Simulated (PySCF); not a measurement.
Static response to an electric field

Species: C3H4O2.
Structure used (PBE0-D3(BJ)/def2-SVP), in Å, numbered top down from 1:
```
atom  x, y, z in Å
C1    -1.6875    0.4814    0.1997
C2    -0.5313   -0.1719    0.1700
O3     0.6466    0.4990    0.3850
C4     1.7968   -0.1954    0.3326
O5     1.8975   -1.3658    0.1213
H6    -1.7263    1.5558    0.3912
H7    -2.6178   -0.0614    0.0309
H8    -0.4166   -1.2425   -0.0159
H9     2.6385    0.5007    0.5213
```

Level: B3LYP/def2-SVPD (PySCF), static field, nuclei fixed, core orbitals frozen in the response. The polarisability tensor in these axes (au):

```
x   65.94 -9.03  0.96
y   -9.03 45.47  2.08
z    0.96  2.08 31.02
```

Problem. What are the eigenvalues, a third of the trace, and Δα (Δα² = ½Σ(αi − αj)² over the three pairs)?

Solution. Principal values 30.56, 42.50 and 69.36 au; mean 47.47 au = 7.04 Å³ = 7.83 × 10⁻⁴⁰ C²·m²/J; Δα = 34.42 au (72 % of the mean).

Problem. What is the dipole moment, and where does it point?

Solution. (-0.83, 1.48, 0.21) D, 1.72 D in size, pointing from the negative to the positive side. Measured along this direction, the outermost atoms are O5 at the negative end and H6 at the positive end.

Problem. How large is μ²/3kT at 298 K beside α?

Solution. In Gaussian units μ²/3kT = 23.83 Å³ against 7.04 Å³, a ratio of 3.39; the Debye molar polarisation (4π/3)N_A(α + μ²/3kT) is 77.9 cm³/mol, leaving out the vibrational part.

Problem. Along which axes do the principal values lie, and how far do the nuclei extend along each?

Solution. Largest value along (0.94, -0.35, 0.00), where the nuclei span 4.72 Å; middle along (0.35, 0.92, 0.20), 2.76 Å; least along (-0.07, -0.18, 0.98), 0.01 Å. The response follows the extents in order.

Problem. In TDDFT the mean static polarisability is Σ f/ω² over all singlet excitations (ω in hartree). How much of it do the 10 lowest give? Their energies (eV) and oscillator strengths: 5.65, 0.0015; 5.92, 0.2863; 7.14, 0.0389; 7.38, 0.1823; 7.56, 0.0036; 7.57, 0.0041; 7.82, 0.0004; 7.85, 0.0002; 8.23, 0.0272; 8.63, 0.0052.

Solution. They add up to 9.58 au, 20.2 % of the 47.47 au; the largest single term is 6.04 au, from the state at 5.92 eV. Terms in order: 0.04, 6.04, 0.57, 2.48, 0.05, 0.05, 0.00, 0.00, 0.30, 0.05 au. Higher excitations give the rest. The strengths listed sum to 0.550.

Isolated species at its PBE0-D3(BJ)/def2-SVP geometry (one conformer only).

Run time: the TDDFT B3LYP/def2-SVPD run behind this (9 atoms in its input) took 32 s on one thread (processor not recorded).
